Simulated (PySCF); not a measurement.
CH6Si, triplet, at the geometry of the source list (a higher spin typed on purpose: for a closed-shell molecule this is an excited state); HF/6-31G** (PySCF).

Here is a job for PySCF.
```python
from pyscf import gto, scf

mol = gto.Mole()
mol.atom = '''
    Si   -0.90600000    0.10350000   -0.02030000
    C     0.97630000   -0.11150000    0.02190000
    H    -1.47950000   -0.79850000   -1.02150000
    H    -1.23290000    1.48800000   -0.36840000
    H    -1.46450000   -0.21230000    1.29620000
    H     1.25200000   -1.13100000    0.27800000
    H     1.43280000    0.54590000    0.75700000
    H     1.42180000    0.11590000   -0.94280000
'''
mol.basis = '6-31g**'
mol.spin = 2
mol.verbose = 5
mol.build()

mf = scf.UHF(mol)
mf.kernel()
mf.analyze()
```

What the program printed (banner, timings and long lists left out):

```
PySCF version 2.14.0

[INPUT] verbose = 5
[INPUT] max_memory = 4000
[INPUT] num. atoms = 8
[INPUT] num. electrons = 26
[INPUT] charge = 0
[INPUT] spin (= nelec alpha-beta = 2S) = 2
[INPUT] symmetry False subgroup None
[INPUT] Mole.unit = angstrom
[INPUT] Symbol           X                Y                Z      unit          X                Y                Z       unit  Magmom
[...]
[INPUT] ---------------- BASIS SET ----------------
[INPUT] l, kappa, [nprim/nctr], expnt,             c_1 c_2 ...
[INPUT] Si
[...]
                                2425.58           0.0149288
                                553.867           0.0728478
                                156.34            0.24613
                                50.0683           0.485914
                                17.0178           0.325002
[...]
                                69.8731           -0.0357146
                                22.3363           -0.114985
                                8.15039           0.0935634
                                3.13458           0.603017
                                1.22543           0.418959
[...]
                                0.572922          0.00431572
                                0.222192          1.09818
[...]
                                69.8731           0.0326679
                                22.3363           0.134721
                                8.15039           0.328678
                                3.13458           0.44964
                                1.22543           0.261372
[...]
                                0.572922          0.253539
                                0.222192          0.800669
[...]
[INPUT] H
[...]
                                2.8253937         0.23472695
                                0.6401217         0.81375733
[...]
[INPUT] C
[...]
                                457.36951         0.0140373
                                103.94869         0.0688426
                                29.210155         0.2321844
                                9.286663          0.4679413
                                3.163927          0.362312
[...]
                                1.8812885         -0.1608542
                                0.5442493         1.1434564
[...]
                                1.8812885         0.316424
                                0.5442493         0.7443083
[...]
nuclear repulsion = 62.7766899594957
number of shells = 32
number of NR pGTOs = 120
number of NR cGTOs = 62
basis = 6-31g**
ecp = {}

******** <class 'pyscf.scf.uhf.UHF'> ********
method = UHF
initial guess = minao
damping factor = 0
level_shift factor = 0
DIIS = <class 'pyscf.scf.diis.CDIIS'>
diis_start_cycle = 1
diis_space = 8
diis_damp = 0
SCF conv_tol = 1e-09
SCF conv_tol_grad = None
SCF max_cycles = 50
direct_scf = True
direct_scf_tol = 1e-13
number electrons alpha = 14  beta = 12
Set gradient conv threshold to 3.16228e-05
E1 = -579.1910428672361  E2 = 186.34700416336986  Ecoul = 213.871560485123  Exc = -27.524556321753153
init E= -330.06734874437
cond(S) = 272.0087107048896

  alpha mo_energy =
[-68.7411034  -11.33311251  -6.13208415  -4.21973622  -4.21973568
  -4.21925703  -1.26217855  -0.80422572  -0.50387641  -0.50383723
  -0.38363199  -0.38361627  -0.35408558   0.0955912    0.15835202
   0.15836097   0.21535597   0.23133475   0.23947775   0.23949843
   0.37320333   0.38353745   0.38354425   0.46363166   0.66567526
   0.66568205   0.74104238   0.8516362    0.85164143   0.91461963
   0.91465109   1.0134335    1.05504043   1.05508269   1.11285799
   1.27768068   1.39138348   1.39139534   1.41385135   1.67259016
   1.67263168   2.21794338   2.29327033   2.30126652   2.32154725
   2.3215615    2.33539193   2.33543519   2.45130572   2.4782153
   2.47822345   2.60003196   2.60010638   2.82026345   2.94661259
   3.04276967   3.04277734   3.11502773   3.1150606    3.48309842
   3.72973694   3.7298066 ]
  beta  mo_energy =
[-68.7411034  -11.33311251  -6.13208415  -4.21973622  -4.21973568
  -4.21925703  -1.26217855  -0.80422572  -0.50387641  -0.50383723
  -0.38363199  -0.38361627  -0.35408558   0.0955912    0.15835202
   0.15836097   0.21535597   0.23133475   0.23947775   0.23949843
   0.37320333   0.38353745   0.38354425   0.46363166   0.66567526
   0.66568205   0.74104238   0.8516362    0.85164143   0.91461963
   0.91465109   1.0134335    1.05504043   1.05508269   1.11285799
   1.27768068   1.39138348   1.39139534   1.41385135   1.67259016
   1.67263168   2.21794338   2.29327033   2.30126652   2.32154725
   2.3215615    2.33539193   2.33543519   2.45130572   2.4782153
   2.47822345   2.60003196   2.60010638   2.82026345   2.94661259
   3.04276967   3.04277734   3.11502773   3.1150606    3.48309842
   3.72973694   3.7298066 ]
multiplicity <S^2> = 2  2S+1 = 3
E1 = -577.2638440329972  E2 = 184.56721217936277  Ecoul = 212.00231273484317  Exc = -27.435100555480403
cycle= 1 E= -329.919941894139  delta_E= 0.147  |g|= 0.236  |ddm|= 4.04

  alpha mo_energy =
[-68.86851107 -11.46464232  -6.21866265  -4.32933982  -4.32087733
  -4.32087727  -1.14917405  -0.79734709  -0.70848643  -0.70844819
  -0.61624227  -0.50773409  -0.50772985  -0.10945494   0.15839531
   0.15840118   0.17600235   0.19426732   0.1942846    0.25658442
   0.35264077   0.37118997   0.37119666   0.41567172   0.59899163
   0.5989961    0.65964835   0.83115474   0.83116758   0.85631711
   0.85634004   0.94601309   0.99848983   0.99853159   1.07457715
   1.26000446   1.37140326   1.41661075   1.41662795   1.58034658
   1.58038209   2.19472098   2.23031148   2.25412211   2.26038794
   2.26044326   2.34947058   2.34949057   2.48053767   2.48057106
   2.48531323   2.55493827   2.55497517   2.83056118   2.88831694
   2.99860229   2.99864059   3.11267635   3.11270816   3.41399635
   3.65321389   3.6532888 ]
  beta  mo_energy =
[-68.86563573 -11.44416895  -6.21474884  -4.31912927  -4.31912922
  -4.31368563  -1.04950334  -0.70489654  -0.67930066  -0.67926173
[...]
converged SCF energy = -329.971920479596  <S^2> = 2.0075643  2S+1 = 3.0050387
Total Energy =                        -329.971920479595894
[...]
7 H 1s           0.00105  -0.00077   0.00043  -0.00175  -0.02664
7 H 2s           0.01313  -0.00955  -0.00001   0.00005   0.02324
7 H 2px          0.21752  -0.09266   0.05040  -0.09255   0.19668
7 H 2py          0.24386   0.43270   0.23725   0.09281   0.12119
7 H 2pz          0.17663   0.04574   0.08929  -0.06216  -0.49846
               #61       #62
0 Si 1s          0.00000  -0.00000
0 Si 2s          0.00000  -0.00000
0 Si 3s          0.00000  -0.00000
0 Si 4s          0.00000  -0.00001
0 Si 2px         0.00001  -0.00000
0 Si 2py         0.00006  -0.00002
0 Si 2pz         0.00002   0.00006
0 Si 3px        -0.00023   0.00012
0 Si 3py        -0.00211   0.00063
0 Si 3pz        -0.00064  -0.00212
0 Si 4px         0.00034  -0.00018
0 Si 4py         0.00317  -0.00094
0 Si 4pz         0.00096   0.00319
0 Si 3dxy       -0.01733   0.00447
0 Si 3dyz       -0.00850  -0.00294
0 Si 3dz^2      -0.00475   0.00688
0 Si 3dxz       -0.00647  -0.01920
0 Si 3dx2-y2    -0.00657   0.00595
1 C 1s          -0.00000   0.00000
1 C 2s           0.00000  -0.00002
1 C 3s          -0.00001   0.00002
1 C 2px          0.00613  -0.00324
1 C 2py          0.05701  -0.01698
1 C 2pz          0.01724   0.05734
1 C 3px         -0.00099   0.00052
1 C 3py         -0.00914   0.00273
1 C 3pz         -0.00276  -0.00919
1 C 3dxy         0.29821  -0.05974
1 C 3dyz         0.37790   0.18573
1 C 3dz^2        0.20240  -0.31926
1 C 3dxz         0.14109   0.37250
1 C 3dx2-y2      0.18438  -0.21872
2 H 1s          -0.00040  -0.00022
2 H 2s           0.00482   0.00268
2 H 2px          0.01732   0.00862
2 H 2py          0.01016  -0.00184
2 H 2pz          0.00636   0.01086
3 H 1s           0.00039  -0.00024
3 H 2s          -0.00473   0.00283
3 H 2px         -0.01433   0.00864
3 H 2py          0.01499  -0.00633
3 H 2pz          0.00117   0.00969
4 H 1s           0.00001   0.00046
4 H 2s          -0.00008  -0.00551
4 H 2px          0.00066  -0.01918
4 H 2py          0.00877  -0.00194
4 H 2pz          0.00272   0.01353
5 H 1s           0.04385  -0.02622
5 H 2s          -0.07612   0.04552
5 H 2px         -0.15486   0.09222
5 H 2py          0.52003  -0.32531
5 H 2pz         -0.15731   0.03692
6 H 1s          -0.04464  -0.02486
6 H 2s           0.07750   0.04316
6 H 2px          0.24989   0.14471
6 H 2py          0.32564   0.22243
6 H 2pz          0.40274   0.18398
7 H 1s           0.00079   0.05111
7 H 2s          -0.00136  -0.08873
7 H 2px         -0.00950  -0.28209
7 H 2py         -0.05038  -0.13402
7 H 2pz         -0.00492   0.57881

To work with the spin densities directly, `use mulliken_meta_spin()` only printing them here.

 ** Mulliken spin pop alpha/beta on meta-lowdin orthogonal AOs **
 ** Mulliken Spin Density (per AO)  **
spin_pop of  0 Si 1s        0.00000
spin_pop of  0 Si 2s        0.00000
spin_pop of  0 Si 3s        0.01534
spin_pop of  0 Si 4s        0.00851
spin_pop of  0 Si 2px       0.00001
spin_pop of  0 Si 2py      -0.00000
spin_pop of  0 Si 2pz      -0.00000
spin_pop of  0 Si 3px       0.77268
spin_pop of  0 Si 3py       0.02362
spin_pop of  0 Si 3pz       0.01409
spin_pop of  0 Si 4px       0.15950
spin_pop of  0 Si 4py       0.00129
spin_pop of  0 Si 4pz      -0.00072
spin_pop of  0 Si 3dxy      0.00132
spin_pop of  0 Si 3dyz     -0.00023
spin_pop of  0 Si 3dz^2     0.00668
spin_pop of  0 Si 3dxz      0.00036
spin_pop of  0 Si 3dx2-y2    0.01952
spin_pop of  1 C 1s       -0.00000
spin_pop of  1 C 2s        0.19907
spin_pop of  1 C 3s        0.01141
spin_pop of  1 C 2px       0.65835
spin_pop of  1 C 2py       0.03648
spin_pop of  1 C 2pz       0.02858
spin_pop of  1 C 3px       0.00375
spin_pop of  1 C 3py       0.00009
spin_pop of  1 C 3pz       0.00005
spin_pop of  1 C 3dxy     -0.00004
spin_pop of  1 C 3dyz      0.00003
spin_pop of  1 C 3dz^2     0.00106
spin_pop of  1 C 3dxz     -0.00030
spin_pop of  1 C 3dx2-y2    0.00293
spin_pop of  2 H 1s        0.01064
spin_pop of  2 H 2s        0.00150
spin_pop of  2 H 2px       0.00113
spin_pop of  2 H 2py       0.00002
spin_pop of  2 H 2pz       0.00004
spin_pop of  3 H 1s        0.01067
spin_pop of  3 H 2s        0.00150
spin_pop of  3 H 2px       0.00106
spin_pop of  3 H 2py       0.00012
spin_pop of  3 H 2pz       0.00000
spin_pop of  4 H 1s        0.01064
spin_pop of  4 H 2s        0.00150
spin_pop of  4 H 2px       0.00113
spin_pop of  4 H 2py       0.00001
spin_pop of  4 H 2pz       0.00006
spin_pop of  5 H 1s       -0.00386
spin_pop of  5 H 2s        0.00275
spin_pop of  5 H 2px      -0.00007
spin_pop of  5 H 2py       0.00001
spin_pop of  5 H 2pz      -0.00000
spin_pop of  6 H 1s       -0.00384
spin_pop of  6 H 2s        0.00275
spin_pop of  6 H 2px      -0.00012
spin_pop of  6 H 2py       0.00004
spin_pop of  6 H 2pz       0.00002
spin_pop of  7 H 1s       -0.00385
spin_pop of  7 H 2s        0.00275
spin_pop of  7 H 2px      -0.00011
spin_pop of  7 H 2py       0.00001
spin_pop of  7 H 2pz       0.00004
 ** Mulliken Spin Density (per atom)  **
spin density of  0 Si =      1.02199
spin density of  1 C =      0.94146
spin density of  2 H =      0.01333
spin density of  3 H =      0.01336
spin density of  4 H =      0.01332
spin density of  5 H =     -0.00116
spin density of  6 H =     -0.00115
spin density of  7 H =     -0.00116
 ** Mulliken pop alpha/beta on meta-lowdin orthogonal AOs **
 ** Mulliken pop       alpha | beta **
In total            14.00000 | 12.00000
 ** Mulliken atomic charges   ( Nelec_alpha | Nelec_beta ) **
charge of  0Si =      0.11984  (     7.45108      6.42909 )
charge of  1C =     -0.38367  (     3.66256      2.72110 )
charge of  2H =     -0.06486  (     0.53910      0.52576 )
charge of  3H =     -0.06487  (     0.53911      0.52576 )
charge of  4H =     -0.06486  (     0.53909      0.52577 )
charge of  5H =      0.15280  (     0.42302      0.42418 )
charge of  6H =      0.15281  (     0.42302      0.42417 )
charge of  7H =      0.15281  (     0.42301      0.42417 )
Dipole moment(X, Y, Z, Debye):  4.83204, -0.55188,  0.10840
```
